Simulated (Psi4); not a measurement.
# C3H4F2 (SMILES C/C(F)=C/F) at wB97X/def2-SVP

Aim: the energy change on altering one bond length of C3H4F2 at wB97X/def2-SVP, from 2 runs. 

The calculation is run with Psi4 1.11.

3 further runs of the same task are left out: 3 set aside as unsound or not needed.

## 1. The system as given

C3H4F2 has 9 atoms, charge 0, and is taken as a singlet. SMILES: `C/C(F)=C/F`. The shape is that of a PBE0-D4/def2-TZVP optimisation.

Bond lengths: C1–C2 1.478 Å, C2–F3 1.339 Å, C2–C4 1.324 Å, C4–F5 1.333 Å, C1–H6 1.093 Å, C1–H7 1.093 Å, C1–H8 1.090 Å, C4–H9 1.081 Å. Some angles: C1–C2–F3 114.4°, C1–C2–C4 126.0°, F3–C2–C4 119.7°, C2–C4–F5 122.3°, C2–C1–H6 110.5°, C2–C1–H7 110.5°, C2–C1–H8 110.6°, C2–C4–H9 123.1°, F5–C4–H9 114.6°, H6–C1–H7 107.8°.

## 2. Energy and gradient at wB97X/def2-SVP

Contents of c3h4f2.json:

```json
{
 "schema_name": "qcschema_input",
 "schema_version": 1,
 "molecule": {
  "schema_name": "qcschema_molecule",
  "schema_version": 2,
  "symbols": ["C", "C", "F", "C", "F", "H", "H", "H", "H"],
  "geometry": [1.44753021, -1.01761752, 1.28274609, 0.22449946, 0.57069729, -0.66140414, 1.84002633, 1.8181055, -2.15825621, -2.23913649, 0.83223539, -1.007413, -3.19477099, 2.30830046, -2.81229042, 2.65638801, -2.44077026, 0.39816529, 2.6316326, 0.13776103, 2.52051671, 0.03155843, -1.97627558, 2.43094369, -3.63583306, -0.12358809, 0.13738309],
  "molecular_charge": 0,
  "molecular_multiplicity": 1,
  "fix_symmetry": "c1",
  "fix_com": true,
  "fix_orientation": true
 },
 "driver": "gradient",
 "model": {
  "method": "wb97x",
  "basis": "def2-SVP"
 },
 "keywords": {
  "puream": true,
  "e_convergence": 1e-09,
  "d_convergence": 1e-08,
  "scf_type": "pk",
  "dft_radial_points": 99,
  "dft_spherical_points": 590,
  "scf_properties": ["MAYER_INDICES", "LOWDIN_CHARGES", "QUADRUPOLE"]
 }
}
```

Started as:

```bash
$ psi4 --qcschema c3h4f2.json -n 1 --memory 1600MB
```

stdout, shortened:

```text
[...]
  Running in c1 symmetry.
[...]
  Nuclear repulsion =  173.563455338709957
[...]
  Multiplicity = 1
[...]
  Nalpha       = 20
  Nbeta        = 20
[...]
    Number of basis functions: 90
[...]
   @RKS iter   1:  -315.96140638519410   -4.62081e-01   4.87493e-03 ADIIS/DIIS
[...]
   @RKS iter  12:  -316.05669010195413   -1.13687e-12   9.64019e-09 DIIS
[...]
    Orbital Energies [Eh]
    ---------------------
    Doubly Occupied:
       1A    -24.754888     2A    -24.752565     3A    -10.356376
       4A    -10.346726     5A    -10.290422     6A     -1.337911
       7A     -1.321412     8A     -0.929961     9A     -0.833720
      10A     -0.714333    11A     -0.656308    12A     -0.642130
      13A     -0.603471    14A     -0.575135    15A     -0.559668
      16A     -0.526884    17A     -0.523385    18A     -0.501970
      19A     -0.472552    20A     -0.344509
[...]
  @RKS Final Energy:  -316.05669010195413
   => Energetics <=
    Nuclear Repulsion Energy =            173.5634553387099572
    One-Electron Energy =                -778.8609760313584047
    Two-Electron Energy =                 316.6427196059594280
    DFT Exchange-Correlation Energy =     -27.4018890152650734
    Empirical Dispersion Energy =           0.0000000000000000
    VV10 Nonlocal Energy =                  0.0000000000000000
    Total Energy =                       -316.0566901019541319
[...]
 Multipole Moments:
 ------------------------------------------------------------------------------------
     Multipole            Electronic (a.u.)      Nuclear  (a.u.)        Total (a.u.)
 ------------------------------------------------------------------------------------
 L = 1.  Multiply by 2.5417464519 to convert [e a0] to [Debye]
 Dipole X            :         13.9294869          -13.9115969            0.0178900
 Dipole Y            :        -35.7281285           35.0466717           -0.6814568
 Dipole Z            :         42.3925095          -41.5643372            0.8281723
 Magnitude           :                                                    1.0726476
 L = 2.  Multiply by 1.3450342976 to convert [e a0^2] to [Debye ang]
 Quadrupole XX       :       -213.2521239          192.4893482          -20.7627758
 Quadrupole XY       :         61.7178844          -61.2466801            0.4712043
[...]
  -Total Gradient:
     Atom            X                  Y                   Z
    ------   -----------------  -----------------  -----------------
       1        0.000043483936     0.000613188192    -0.000723160808
       2       -0.005613108890    -0.002904359563     0.003434754588
       3       -0.000379207633    -0.000247943837     0.000302356062
       4        0.003074760510    -0.004415168787     0.005437035547
       5        0.000007630011    -0.000220429067     0.000256517689
       6       -0.003104492919     0.003372035618     0.002264939597
       7       -0.003048337151    -0.002915216877    -0.002905107395
       8        0.003563202765     0.002962207672    -0.003557306517
       9        0.005457366715     0.003751936573    -0.004505476229
[...]
```

It took 26 s on 1 thread of Intel Xeon 6975P-C (Granite Rapids), shared host; peak memory 0.95 GiB.

## 3. The distorted shape: the energy at wB97X/def2-SVP

Contents of calc.inp:

```
memory 1600 mb

molecule {
  0 1
  C      1.283740    -1.210874     1.501808
  C      0.118800     0.302000    -0.350000
  F      0.973700     0.962100    -1.142100
  C     -1.184900     0.440400    -0.533100
  F     -1.690600     1.221500    -1.488200
  H      1.923440    -1.963974     1.033708
  H      1.910340    -0.599474     2.156808
  H      0.534440    -1.718174     2.109408
  H     -1.924000    -0.065400     0.072700
  symmetry c1
}

set globals {
  reference rks
  puream true
  e_convergence 1e-09
  d_convergence 1e-08
  scf_type pk
  dft_radial_points 99
  dft_spherical_points 590
}

e = energy('wb97x/def2-SVP')
print_variables()
```

Started as:

```bash
$ psi4 -n 1 calc.inp calc.out
```

calc.out, shortened:

```text
[...]
  Running in c1 symmetry.
[...]
  Nuclear repulsion =  155.070562635064505
[...]
  Multiplicity = 1
[...]
  Nalpha       = 20
  Nbeta        = 20
[...]
    Number of basis functions: 90
[...]
   @RKS iter   1:  -315.74641590638680   -9.71648e-01   5.30178e-03 ADIIS/DIIS
[...]
   @RKS iter  13:  -315.87508644178791   -2.55795e-12   3.52113e-09 DIIS
[...]
    Orbital Energies [Eh]
    ---------------------
    Doubly Occupied:
       1A    -24.769443     2A    -24.755402     3A    -10.384404
       4A    -10.351713     5A    -10.348664     6A     -1.342385
       7A     -1.325034     8A     -0.884236     9A     -0.826419
      10A     -0.717089    11A     -0.650336    12A     -0.637790
      13A     -0.593808    14A     -0.558570    15A     -0.556452
      16A     -0.538156    17A     -0.535000    18A     -0.491297
      19A     -0.368934    20A     -0.351660
[...]
  @RKS Final Energy:  -315.87508644178791
   => Energetics <=
    Nuclear Repulsion Energy =            155.0705626350645048
    One-Electron Energy =                -741.7388136535274725
    Two-Electron Energy =                 298.0095536010639421
    DFT Exchange-Correlation Energy =     -27.2163890243888140
    Empirical Dispersion Energy =           0.0000000000000000
    VV10 Nonlocal Energy =                  0.0000000000000000
    Total Energy =                       -315.8750864417879143
[...]
 Multipole Moments:
 ------------------------------------------------------------------------------------
     Multipole            Electronic (a.u.)      Nuclear  (a.u.)        Total (a.u.)
 ------------------------------------------------------------------------------------
 L = 1.  Multiply by 2.5417464519 to convert [e a0] to [Debye]
 Dipole X            :         -2.9944702            3.1717097            0.1772395
 Dipole Y            :          6.0488715           -6.8868463           -0.8379747
 Dipole Z            :         -7.3844067            8.4046285            1.0202218
 Magnitude           :                                                    1.3320916
[...]
```

It took 21 s on 1 thread of Intel Xeon 6975P-C (Granite Rapids), shared host; peak memory 0.88 GiB.

## 4. What came out

At wB97X/def2-SVP:

```
                                                         quantity          value
                                        first shape: total energy  -316.05669 Eh
                                       first shape: dipole moment         2.73 D
                                         first shape: HOMO energy       -9.37 eV
                                         first shape: LUMO energy        3.14 eV
                                       first shape: HOMO–LUMO gap       12.51 eV
                            first shape: largest force on an atom     0.412 eV/Å
                                    distorted shape: total energy  -315.87509 Eh
                                   distorted shape: dipole moment         3.39 D
                                     distorted shape: HOMO energy       -9.57 eV
                                     distorted shape: LUMO energy       -0.96 eV
                                   distorted shape: HOMO–LUMO gap        8.60 eV
energy change with the C1–C2 bond stretched from 1.478 to 2.660 Å       4.942 eV
```

In words: With the C1–C2 bond stretched from 1.478 to 2.660 Å the energy rises by 4.94 eV (477 kJ/mol). The first shape isn't relaxed at this level, so the change isn't measured from a minimum. A restricted reference can't describe the breaking bond well at this length. The largest force (first shape) is 0.41 eV/Å: the shape isn't a stationary point for this species at this level.
